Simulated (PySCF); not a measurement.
Gas-phase reaction: 3 CH3CO (acetyl) + H2O → 2 CH3COOH + C2H3 (vinyl)

Computed with PySCF and rigid-rotor harmonic-oscillator thermochemistry at 1 bar. Table values come from the NASA 1993 polynomials. † marks an energy on the PBE0/def2-TZVP geometry and frequencies; other levels use their own. Open shells (unrestricted): CH3CO (acetyl) (multiplicity 2), C2H3 (vinyl) (multiplicity 2); the rest are closed-shell singlets. For this reaction the table lies outside the span of B3LYP, M06-2X, PBE0, r2SCAN, ωB97M-V, ωB97X-V in their largest bases here; which side is off was not settled. The table's entry may be an old estimate for CH3CO (acetyl), C2H3 (vinyl) (not checked at source).

ωB97M-V/def2-TZVP† gives ΔH°(298 K) = -301.1 kJ.

Q: What does PBE0/def2-TZVP give, and where does the table lie?

A: PBE0/def2-TZVP: -293.7 kJ. Table: -255.1 kJ.
